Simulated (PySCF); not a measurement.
The PySCF input:
```python
from pyscf import gto, scf, dft

mol = gto.M(
    atom='''
C     0.003763    0.162179   -1.249589
Cl   -0.001562    0.000183    0.619069
H     0.884064   -0.491403   -1.511094
H    -0.880087   -0.484781   -1.515547
''',
    basis='6-31g*',
    charge=0,
    spin=1,
    verbose=3,
)

mf = dft.UKS(mol)
mf.xc = 'tpss'
mf.kernel()
mf.analyze()
```

**Question.** What number of basis functions does TPSS/6-31G* (PySCF) give?

**Answer.** 36

**Question.** Estimate the nuclear repulsion energy that TPSS/6-31G* returns for this input.

**Answer.** 42.3385 Eh

**Question.** Predict the HOMO energy from TPSS/6-31G*.

**Answer.** -6.63 eV

The input runs the neutral CH2Cl radical at the GFN2-xTB geometry of its anion, not at its own relaxed one. The HOMO energy is that of the spin-up electrons and belongs to the state on which the SCF converged, which isn't shown to be the lowest.
